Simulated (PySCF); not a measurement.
Donors bound to B(F)3. All species are isolated molecules in the gas phase. One relaxed conformer stands for each flexible species; it need not be the lowest. Strings in code marks are SMILES.

Method: PBE-D3(BJ)/def2-TZVP // PBE-D3(BJ)/def2-SVP run with PySCF 2.14.0. All candidates: neutral, multiplicity 1. 

| Item | Value |
|---|---|
| LUMO | -0.13 eV |
| HOMO | -6.96 eV |
| HOMO–LUMO gap | 6.83 eV |

Q: Name which member has these values.
A. [B(F)3(CH3OH)]
B. [B(F)3(N(CH3)3)]
C. [B(F)3(O(CH3)2)]
D. `O`

A: D, `O`. The others give [B(F)3(CH3OH)]: -0.91 eV, -8.49 eV, 7.58 eV; [B(F)3(O(CH3)2)]: -0.17 eV, -7.83 eV, 7.66 eV; [B(F)3(N(CH3)3)]: -0.19 eV, -7.78 eV, 7.59 eV
